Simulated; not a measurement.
Input file:

```yaml
crystal:
  periodic: [false, false, false]
  atoms:
    - {symbol: As, position_ang: [0.008083, -0.013602, -0.020731]}
    - {symbol: H, position_ang: [1.444195, 0.000161, 0.401391]}
    - {symbol: H, position_ang: [-1.344554, 2.275801, 0.744313]}
    - {symbol: H, position_ang: [-0.700442, -1.264896, 0.395261]}
basis:
  gaussian: {orbitals: 6-31G}
total_charge: 1
magnetization: {spin_polarized: true, initial_magnetization: 1}
correlation: {method: ccsdt_q_b, electrons: outside_noble_gas}
```

```sh
$ dft run in.yaml --threads 1 --pin off --events-out ev --progress --plain --max-ram 2393MiB
```

Log:

```
580 factors; integrals over basis functions are off by at most 6.4e-8 eV
mean field evaluation 1: about -60818.7778 eV, gradient 8.7e0 eV
mean field evaluation 2: about -60818.7814 eV, gradient 8.7e0 eV
mean field evaluation 4: about -60820.2087 eV, gradient 2.5e0 eV
mean field evaluation 8: about -60820.1686 eV, gradient 1.8e0 eV
mean field evaluation 16: about -60821.4543 eV, gradient 4.9e-4 eV
mean field evaluation 32: about -60820.0506 eV, gradient 1.1e-2 eV
mean field evaluation 64: about -60821.1619 eV, gradient 1.6e0 eV
mean field evaluation 96: about -60820.5527 eV, gradient 8.6e-1 eV
mean field evaluation 128: about -60820.5178 eV, gradient 9.3e-1 eV
mean field evaluation 160: about -60820.2290 eV, gradient 2.3e0 eV
...
cycle  20  -1.89051731 eV  change    1.2e-5 eV  update   7.1e-6
cycle  21  -1.89050666 eV  change    1.1e-5 eV  update   3.5e-6
cycle  22  -1.89050053 eV  change    6.1e-6 eV  update   1.7e-6
cycle  23  -1.89049677 eV  change    3.8e-6 eV  update   9.1e-7
cycle  24  -1.89049502 eV  change    1.7e-6 eV  update   5.4e-7
cycle  25  -1.89049445 eV  change    5.8e-7 eV  update   3.5e-7
cycle  26  -1.89049392 eV  change    5.3e-7 eV  update   2.7e-7
cycle  27  -1.89049336 eV  change    5.5e-7 eV  update   2.1e-7
cycle  28  -1.89049301 eV  change    3.5e-7 eV  update   1.5e-7
cycle  29  -1.89049290 eV  change    1.2e-7 eV  update   9.7e-8
perturbative correction -0.00385557 eV, -0.0001416897 hartree
Total energy: -60823.34861116 eV, -2235.2168339138 hartree
```

Ran on 1 thread of Arm Neoverse V2, shared host: 5 s wall, 0.19 GiB peak host memory.
